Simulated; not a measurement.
System: fluorine atom, F, charge 0, multiplicity 2.

Basis-set convergence of Hartree-Fock and CCSD(T) correlation energies (hartree) with the program. Valence correlation only, unless marked. Open shells are spin-unrestricted. No spin-orbit coupling. Non-relativistic.

```json
[
 {"basis": "aug-cc-pVDZ", "functions": "23", "E(HF)": "-99.38109", "E(corr, CCSD(T))": "-0.16898"},
 {"basis": "aug-cc-pVTZ", "functions": "46", "E(HF)": "-99.40688", "E(corr, CCSD(T))": "-0.22095"},
 {"basis": "aug-cc-pVQZ", "functions": "80", "E(HF)": "-99.41409", "E(corr, CCSD(T))": "-0.23882"}
]
```

Extrapolating the two largest sets (X = 3 and 4) as X^-3: E(corr) = (64·(-0.23882) - 27·(-0.22095))/37 = -0.2519 Eh, an estimate of the basis-set limit. The largest set recovers 94.8 % of it, the smallest 67.1 %.
